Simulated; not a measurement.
The same path of F2Si + H2 (5 atoms, charge 0, multiplicity 1) was run twice with different band settings. Lost on the way: H4–H5. Made: Si1–H4, Si1–H5.

All numbers below come from an electronic-structure code, RKS PBE0-D4/def2-TZVP.

Relaxed end points:

```xyz
5
Properties=species:S:1:pos:R:3
Si 0.909 0.381 -1.071
F 0.982 1.389 0.173
F 1.533 -0.939 -0.413
H -1.871 -0.621 0.387
H -1.552 -0.210 0.924
```

```xyz
5
Properties=species:S:1:pos:R:3
Si -0.050 -0.013 0.015
F 0.531 1.454 -0.146
F 1.096 -1.042 -0.360
H -1.161 -0.183 -0.938
H -0.416 -0.217 1.429
```

Common settings: movable images 7; spring 5.0 eV/Å²; start path through a guess of the saddle point; force threshold 0.05 eV/Å; iteration limit 60; end points relaxed.

| run | climbing image | optimiser |
| --- | --- | --- |
| 1 | yes | quadratic models (default) |
| 2 | from the first iteration | lbfgs |

Task: What does each run give, and how far can it be trusted?

Result: Run 1: converged after 11 iterations, highest image 1.997 eV above the first end. Neighbouring images differ by up to 1.6 eV, so the band resolves the path poorly. A vibrational analysis at the climbing image gives one clearly imaginary mode, 1520i cm⁻¹: a first-order saddle point.
Run 2: converged after 22 iterations, highest image 1.997 eV above the first end. Neighbouring images differ by up to 1.6 eV, so the band resolves the path poorly. Another band between the same ends (7 images) ends at a top of the same energy, where a vibrational analysis finds 1 clearly imaginary mode.
The orbitals stay closed-shell, which can raise the energy where a bond breaks towards radicals; this wasn't checked here.

Wall-clock times: PBE0-D4/def2-TZVP relaxation (2 runs, 5 atoms), 5.7 to 18 s each; PBE0-D4/def2-TZVP vibrational analysis, 25 s; PBE0-D4/def2-TZVP path search (2 runs, 5 atoms), 95 s to 2.9 min each. They ran on 2 threads of Arm Neoverse V1. Launch command: `dft run input.yaml --threads 2 --pin off --max-ram 3072MiB --backend cpu --events-out ev --progress --plain --runs-dir out`. The times give a sense of scale, and aren't a controlled comparison. The hosts were shared, and the program was a development build.
